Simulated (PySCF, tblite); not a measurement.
Isomers of C5H11N. Method: GFN2-xTB as coded in tblite; computed harmonic values from a numerical Hessian at the method's own geometry, unscaled. Against measured fundamentals such values can be off by several per cent, at times by over 20. One conformer each.

Electronic energies: PBE0/pcSseg-1 single points on the GFN2-xTB geometries (PySCF, gas phase).

```json
{"SMILES": "CCC/C=N/C", "electronic energy, lowest = 0 (kcal/mol)": "13.2"}
{"SMILES": "CN1CCCC1", "electronic energy, lowest = 0 (kcal/mol)": "7.1"}
{"SMILES": "C1CCNCC1", "electronic energy, lowest = 0 (kcal/mol)": "0.0"}
{"SMILES": "CCNC1CC1", "electronic energy, lowest = 0 (kcal/mol)": "26.9"}
{"SMILES": "C/C=C/CNC", "electronic energy, lowest = 0 (kcal/mol)": "22.6"}
{"SMILES": "C[C@H]1CCN1C", "electronic energy, lowest = 0 (kcal/mol)": "22.0"}
```

Task: How do GFN2-xTB zero-point energies change the relative energies?

Result: 
```csv
SMILES,ZPE (kcal/mol),of it from modes above 1550 cm⁻¹,electronic (kcal/mol),"with ZPE, lowest = 0 (kcal/mol)",lowest mode (cm⁻¹),rings
C1CCNCC1,98.1,47.2,0.0,0.0,232,1
CN1CCCC1,96.6,46.3,7.1,5.5,32,1
CCC/C=N/C,94.5,49.2,13.2,9.5,62,0
C[C@H]1CCN1C,95.5,46.7,22.0,19.4,114,1
C/C=C/CNC,94.5,50.1,22.6,19.0,40,0
CCNC1CC1,95.8,48.3,26.9,24.6,80,1
```

The zero-point energies span 3.6 kcal/mol, from `CCC/C=N/C` to `C1CCNCC1`. The lowest isomer stays, but the order above it changes.

Task: And how do the electronic energies of GFN2-xTB itself compare?

Result: `C1CCNCC1` 0.0; `CN1CCCC1` 1.7; `CCC/C=N/C` 18.8; `C[C@H]1CCN1C` 14.6; `C/C=C/CNC` 30.6; `CCNC1CC1` 25.3 kcal/mol, lowest = 0. Against the energies above, taken from the same isomer `C1CCNCC1`, the largest difference is 8.0 kcal/mol.

Task: What do entropy and thermal enthalpy add at 298.15 K and 1 bar (rigid rotor, harmonic oscillator, one conformer each)?

Result: 
```json
{"SMILES": "C1CCNCC1", "point group": "Cs", "symmetry number": "1", "S (cal/(mol K))": "74.0", "H − H(0) (kcal/mol)": "4.08", "ZPE + H − H(0) − TS (kcal/mol)": "80.2"}
{"SMILES": "CCC/C=N/C", "point group": "C1", "symmetry number": "1", "S (cal/(mol K))": "86.4", "H − H(0) (kcal/mol)": "5.56", "ZPE + H − H(0) − TS (kcal/mol)": "74.3"}
{"SMILES": "C[C@H]1CCN1C", "point group": "C1", "symmetry number": "1", "S (cal/(mol K))": "80.2", "H − H(0) (kcal/mol)": "4.92", "ZPE + H − H(0) − TS (kcal/mol)": "76.5"}
{"SMILES": "C/C=C/CNC", "point group": "C1", "symmetry number": "1", "S (cal/(mol K))": "87.9", "H − H(0) (kcal/mol)": "5.66", "ZPE + H − H(0) − TS (kcal/mol)": "74.0"}
{"SMILES": "CCNC1CC1", "point group": "C1", "symmetry number": "1", "S (cal/(mol K))": "81.6", "H − H(0) (kcal/mol)": "4.99", "ZPE + H − H(0) − TS (kcal/mol)": "76.5"}
```

Not tabulated: `CN1CCCC1` (point group not settled).

Wall-clock times with 17 atoms in the input, where recorded: PBE0/pcSseg-1 NMR shielding in PySCF (6 runs), 15 to 29 s each. They ran on one thread of Intel Xeon at 2.7 GHz (where recorded). Some hosts were shared with other jobs.
